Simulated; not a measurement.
A nudged elastic band was laid between two geometries of C$_{4}$H$_{4}$ClN (10 atoms, charge 0, multiplicity 1).

These are results of an electronic-structure code, RKS PBE0-D4/def2-SVP, not measurements.

| Item | Value |
| --- | --- |
| movable images | 5 |
| climbing image | yes |
| spring | 5.0 eV/Å² |
| optimiser | quadratic models (default) |
| start path | IDPP |
| force threshold | 0.05 eV/Å |
| iteration limit | 60 |
| end points | relaxed |

Image 0:

```xyz
10
Properties=species:S:1:pos:R:3
Cl -2.017 -0.419 1.529
C -0.437 -1.002 0.878
C 0.102 -0.044 -0.091
C 0.409 0.006 -1.391
N 0.843 1.472 -1.348
C 0.545 1.443 -0.105
H 0.220 -1.125 1.751
H -0.605 -1.984 0.415
H 0.404 -0.656 -2.260
H 0.620 2.259 0.625
```

Image 6:

```xyz
10
Properties=species:S:1:pos:R:3
Cl -0.049 -0.537 2.515
C -0.525 -0.997 0.834
C 0.021 -0.040 -0.132
C 0.883 -0.023 -1.154
N 0.733 1.479 -1.403
C -0.086 1.480 -0.421
H -0.150 -2.011 0.643
H -1.625 -1.013 0.828
H 1.514 -0.724 -1.705
H -0.635 2.335 -0.002
```

Q: Which bonds break or form, and what moves?

A: No bond is made or broken. The dihedral H8–C2–C3–C4 goes from 3 to -126°. The two ends are copies of one structure, up to a mirror image or an exchange of like atoms.

Q: What energy profile does the band end with?

A: The run converged. The highest image is number 3 of 0 to 6, 0.143 eV above the ends, which have the same energy within 2 meV. A vibrational analysis at the climbing image gives one clearly imaginary mode, 115i cm⁻¹: a first-order saddle point.

| image | path coordinate (Å) | energy (eV) | dihedral H8–C2–C3–C4 (°) |
| --- | --- | --- | --- |
| 0 | 0.00 | 0.000 | 3 |
| 1 | 0.65 | 0.033 | -20 |
| 2 | 1.30 | 0.104 | -41 |
| 3 | 1.96 | 0.143 | -60 |
| 4 | 2.61 | 0.104 | -80 |
| 5 | 3.26 | 0.033 | -102 |
| 6 | 3.91 | 0.000 | -126 |

Q: What is the geometry of the highest image?

A: 
```xyz
10
Properties=species:S:1:pos:R:3
Cl -1.268 -0.198 2.218
C -0.451 -1.023 0.861
C 0.079 -0.043 -0.120
C 0.749 -0.041 -1.276
N 0.758 1.492 -1.393
C 0.117 1.497 -0.289
H 0.352 -1.640 1.293
H -1.188 -1.699 0.402
H 1.183 -0.757 -1.977
H -0.248 2.360 0.283
```

Q: What are the harmonic wavenumbers there?

A: 115i, 157, 247, 405, 503, 635, 784, 798, 817, 868, 924, 943, 1150, 1152, 1214, 1266, 1281, 1439, 1701, 1754, 3082, 3142, 3183, 3249 cm⁻¹.

Run time: 39 s on 2 threads of AMD EPYC 9R45 96-Core Processor (Zen 5) (shared host), peak memory 0.26 GiB.
